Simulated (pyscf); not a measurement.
Thermochemistry of product channels of CH₃⁻ + propene (H₂C=CH–CH₃) on the singlet surface, in kcal/mol, from ωB97M-D3(BJ)/def2-TZVPD energies (ideal gas, 1 atm, RRHO with modes under 100 cm⁻¹ raised to 100, one conformer, R ln 2 for chiral ones without a mode under 150 cm⁻¹). Single points on ωB97X-D3(BJ)/def2-SVPD structures (PySCF, gas phase).

```json
[
 {"products": "H₃C–CH⁻–CH₂–CH₃", "ΔE": "-21.4", "ΔH(298 K)": "-18.9", "ΔG(298 K)": "-8.1", "ΔG(600 K)": "+2.8"},
 {"products": "H₂C⁻–CH(CH₃)–CH₃", "ΔE": "-26.0", "ΔH(298 K)": "-23.4", "ΔG(298 K)": "-12.6", "ΔG(600 K)": "-1.7"}
]
```

The channel to H₃C–CH⁻–CH₂–CH₃ turns unfavourable between 298 and 1200 K (ΔG from -8.1 kcal/mol to +23.9 kcal/mol). The channel to H₂C⁻–CH(CH₃)–CH₃ turns unfavourable between 298 and 1200 K (ΔG from -12.6 kcal/mol to +19.2 kcal/mol).

These are energies of the two addition channels, which say nothing of barriers. Proton transfer to methane and the allyl anion isn't included, nor is loss of the electron. Simple alkyl anions bind their extra electron weakly or not at all in the gas phase, so these adducts may exist only as bound states of the finite basis.
